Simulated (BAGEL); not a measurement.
**C3H5F (SMILES FC1CC1): levels of theory compared**

We compute a comparison of 4 runs (B3LYP/6-31G*, B3LYP/cc-pVDZ, PBE0/cc-pVDZ, RI-MP2/cc-pVDZ) of C3H5F. 

Program for the calculation: BAGEL 1.2.2.

2 further runs of the same task are left out: 2 set aside as unsound or not needed.

**1. The system as given**

The species is C3H5F (9 atoms), meant as a singlet with charge 0. SMILES: `FC1CC1`. The shape is that of a PBE0-D4/def2-TZVP optimisation.

Bond lengths: F1–C2 1.365 Å, C2–C3 1.482 Å, C2–C4 1.482 Å, C3–C4 1.511 Å, C2–H5 1.084 Å, C3–H6 1.083 Å, C3–H7 1.083 Å, C4–H8 1.083 Å, C4–H9 1.083 Å. Some angles: F1–C2–C3 117.6°, F1–C2–C4 117.6°, C3–C2–C4 61.3°, C2–C3–C4 59.3°, C2–C4–C3 59.3°, F1–C2–H5 111.4°, C3–C2–H5 120.4°, C4–C2–H5 120.4°, C2–C3–H6 116.4°, C2–C3–H7 118.6°.

**2. The energy at B3LYP/6-31G(d) (density fitting with qzvpp-jkfit, spherical functions) (run 1)**

The input, input.json:

```json
{ "bagel" : [

{
  "title" : "molecule",
  "basis" : "6-31gs.json",
  "df_basis" : "qzvpp-jkfit",
  "angstrom" : "true",
  "geometry" : [
    { "atom" : "F", "xyz" : [      -0.555700,      -0.460700,      -1.772400 ] },
    { "atom" : "C", "xyz" : [      -0.369400,       0.309400,      -0.660400 ] },
    { "atom" : "C", "xyz" : [       0.877200,       0.104900,       0.114500 ] },
    { "atom" : "C", "xyz" : [      -0.453900,      -0.359800,       0.659300 ] },
    { "atom" : "H", "xyz" : [      -0.773500,       1.305700,      -0.797600 ] },
    { "atom" : "H", "xyz" : [       1.548700,      -0.662700,      -0.248500 ] },
    { "atom" : "H", "xyz" : [       1.359700,       0.967300,       0.557000 ] },
    { "atom" : "H", "xyz" : [      -0.638700,      -1.426500,       0.646700 ] },
    { "atom" : "H", "xyz" : [      -0.905900,       0.176300,       1.484200 ] }
  ]
},

{ "title" : "ks", "xc_func" : "b3lyp" },

{ "title" : "print", "file" : "orbitals.molden", "orbitals" : "true" }

]}
```

The basis set 6-31G* is read from a file made from the Basis Set Exchange's data (not shown).

On the command line:

```sh
BAGEL_NUM_THREADS=1 BAGEL input.json > input.out
```

The log of the run:

```text
* using 1 threads per process

  ===============================================================
  ===============================================================

  *** Geometry ***

  { "atom" : "F", "xyz" : [     -1.050121,     -0.870597,     -3.349351 ] },
  { "atom" : "C", "xyz" : [     -0.698065,      0.584681,     -1.247975 ] },
  { "atom" : "C", "xyz" : [      1.657668,      0.198232,      0.216374 ] },
[... 5 lines of this table left out ...]
  { "atom" : "H", "xyz" : [     -1.711903,      0.333159,      2.804732 ] },

  Number of auxiliary basis functions:      392

  Since a DF basis is specified, we compute 2- and 3-index integrals:
    o Being stored without compression. Storage requirement is 0.014 GB

  Number of basis functions:       66
  Number of electrons      :       32

    * METHOD: MOLECULE                             0.14

  *** Kohn-Sham DFT ***

    * Removing 17454 points whose weight is below 1.00e-10
    * Grid points: 116700

  === Nuclear Repulsion ===
   122.6050423420

       - DIIS with orbital gradients will be used.

  === KS iteration (b3lyp / 6-31gs.json) ===
      0       -188.72303496          0.18234213           0.26
      1       -168.77127800          0.14635481           0.25
      2       -156.87110682          0.21630363           0.25
[... 21 lines of this table left out ...]
     24       -217.11855886          0.00000001           0.25
    * SCF iteration converged.

    * Permanent dipole moment:
           (   -0.108281,    -0.287242,    -0.509440) a.u.

    * METHOD: KS                                   6.79

    * METHOD: PRINT                                0.01

  ===============================================================
```

Run time: 7.2 s. Hardware: 1 thread of Arm Neoverse V1, shared host; peak memory 0.36 GiB.

**3. The energy at B3LYP/cc-pVDZ (density fitting with qzvpp-jkfit) (run 2)**

The input, job.json:

```json
{ "bagel": [

{
  "title": "molecule",
  "basis": "cc-pvdz.json",
  "df_basis": "qzvpp-jkfit",
  "angstrom": true,
  "geometry": [
    { "atom": "F", "xyz": [      -0.555700,      -0.460700,      -1.772400 ] },
    { "atom": "C", "xyz": [      -0.369400,       0.309400,      -0.660400 ] },
    { "atom": "C", "xyz": [       0.877200,       0.104900,       0.114500 ] },
    { "atom": "C", "xyz": [      -0.453900,      -0.359800,       0.659300 ] },
    { "atom": "H", "xyz": [      -0.773500,       1.305700,      -0.797600 ] },
    { "atom": "H", "xyz": [       1.548700,      -0.662700,      -0.248500 ] },
    { "atom": "H", "xyz": [       1.359700,       0.967300,       0.557000 ] },
    { "atom": "H", "xyz": [      -0.638700,      -1.426500,       0.646700 ] },
    { "atom": "H", "xyz": [      -0.905900,       0.176300,       1.484200 ] }
  ]
},

{
  "title": "ks",
  "xc_func": "b3lyp"
},

{
  "title": "print",
  "file": "orbitals.molden",
  "orbitals": true
}

]}
```

The basis set cc-pVDZ is read from a file made from the Basis Set Exchange's data (not shown).

On the command line:

```sh
BAGEL_NUM_THREADS=1 BAGEL job.json > job.out
```

The log of the run:

```text
* using 1 threads per process

  ===============================================================
  ===============================================================

  *** Geometry ***

  { "atom" : "F", "xyz" : [     -1.050121,     -0.870597,     -3.349351 ] },
  { "atom" : "C", "xyz" : [     -0.698065,      0.584681,     -1.247975 ] },
  { "atom" : "C", "xyz" : [      1.657668,      0.198232,      0.216374 ] },
[... 5 lines of this table left out ...]
  { "atom" : "H", "xyz" : [     -1.711903,      0.333159,      2.804732 ] },

  Number of auxiliary basis functions:      392

  Since a DF basis is specified, we compute 2- and 3-index integrals:
    o Being stored without compression. Storage requirement is 0.021 GB

  Number of basis functions:       81
  Number of electrons      :       32

    * METHOD: MOLECULE                             0.16

  *** Kohn-Sham DFT ***

    * Removing 17454 points whose weight is below 1.00e-10
    * Grid points: 116700

  === Nuclear Repulsion ===
   122.6050423420

       - DIIS with orbital gradients will be used.

  === KS iteration (b3lyp / cc-pvdz.json) ===
      0       -189.26128202          0.12845105           0.33
      1       -168.06166074          0.14289403           0.31
      2       -158.51109143          0.21372667           0.31
[... 16 lines of this table left out ...]
     19       -217.13262157          0.00000001           0.32
    * SCF iteration converged.

    * Permanent dipole moment:
           (   -0.104835,    -0.298736,    -0.510823) a.u.

    * METHOD: KS                                   6.98

    * METHOD: PRINT                                0.02

  ===============================================================
```

It took 7.5 s on 1 thread of Arm Neoverse V1, shared host; peak memory 0.42 GiB.

Run 3 isn't shown in full; the table further down has it.

**4. A single-point energy at RI-MP2/cc-pVDZ (density fitting with qzvpp-jkfit) (run 4)**

The input, input.json:

```json
{ "bagel": [

{
  "title": "molecule",
  "basis": "cc-pvdz.json",
  "df_basis": "qzvpp-jkfit",
  "angstrom": "true",
  "geometry": [
    { "atom": "F", "xyz": [   -0.555700,   -0.460700,   -1.772400 ] },
    { "atom": "C", "xyz": [   -0.369400,    0.309400,   -0.660400 ] },
    { "atom": "C", "xyz": [    0.877200,    0.104900,    0.114500 ] },
    { "atom": "C", "xyz": [   -0.453900,   -0.359800,    0.659300 ] },
    { "atom": "H", "xyz": [   -0.773500,    1.305700,   -0.797600 ] },
    { "atom": "H", "xyz": [    1.548700,   -0.662700,   -0.248500 ] },
    { "atom": "H", "xyz": [    1.359700,    0.967300,    0.557000 ] },
    { "atom": "H", "xyz": [   -0.638700,   -1.426500,    0.646700 ] },
    { "atom": "H", "xyz": [   -0.905900,    0.176300,    1.484200 ] }
  ]
},
{ "title": "hf" },
{ "title": "mp2", "ncore": 4 }

]}
```

The basis set cc-pVDZ is read from a file made from the Basis Set Exchange's data (not shown).

On the command line:

```sh
BAGEL_NUM_THREADS=1 BAGEL input.json > input.out
```

The log of the run:

```text
* using 1 threads per process

  ===============================================================
  ===============================================================

  *** Geometry ***

  { "atom" : "F", "xyz" : [     -1.050121,     -0.870597,     -3.349351 ] },
  { "atom" : "C", "xyz" : [     -0.698065,      0.584681,     -1.247975 ] },
  { "atom" : "C", "xyz" : [      1.657668,      0.198232,      0.216374 ] },
[... 5 lines of this table left out ...]
  { "atom" : "H", "xyz" : [     -1.711903,      0.333159,      2.804732 ] },

[... 23 lines left out ...]
    * SCF iteration converged.
[... 1 line left out ...]
    * Permanent dipole moment:
[... 2 lines left out ...]
    * METHOD: HF                                   0.58

  *** RHF ***

  === Nuclear Repulsion ===
   122.6050423420

      * DIIS with orbital gradients will be used.

  === RHF iteration (cc-pvdz.json) ===
      0       -215.91969444          0.00000000           0.03
    * SCF iteration converged.

    * Permanent dipole moment:
           (   -0.129288,    -0.371725,    -0.632786) a.u.

  === DF-MP2 calculation ===

    * freezing 4 orbitals
    * 3-index integral transformation done
    * assembly done

      MP2 correlation energy:   -0.5973393885      0.03

      MP2 total energy:       -216.5170338268

    * METHOD: MP2                                  0.12

  ===============================================================
```

It took 0.99 s on 1 thread of Arm Neoverse V1, shared host; peak memory 0.092 GiB.

**5. All runs side by side**

```
run                                                                 level  frozen core orbitals  energy (Eh)  dipole moment (D)  HOMO energy (eV)  LUMO energy (eV)  wall time
  1  B3LYP/6-31G* (density fitting with qzvpp-jkfit, spherical functions)                     –  -217.118559               1.51             -7.56              2.43      7.2 s
  2                      B3LYP/cc-pVDZ (density fitting with qzvpp-jkfit)                     –  -217.132622               1.53             -7.72              1.68      7.5 s
  3                       PBE0/cc-pVDZ (density fitting with qzvpp-jkfit)                     –  -216.899689               1.56             -8.00              2.01      7.2 s
  4                     RI-MP2/cc-pVDZ (density fitting with qzvpp-jkfit)                     4  -216.517034                  –                 –                 –     0.99 s
```

**6. Summary of results**

```
                                          quantity          value
                               run 4: total energy  -216.51703 Eh
run 4: correlation energy (4 core orbitals frozen)     -597.3 mEh
```

Over runs 1, 2, 3 the dipole moment (its size) runs from 1.51 D (B3LYP/6-31G*) to 1.56 D (PBE0/cc-pVDZ). The two ends differ in method and basis. Over runs 1, 2, 3 the HOMO–LUMO gap runs from 9.41 eV (B3LYP/cc-pVDZ) to 10.01 eV (PBE0/cc-pVDZ). Totals of different functionals can't be ranked against each other. All runs together took 23 s, the longest 7.5 s.
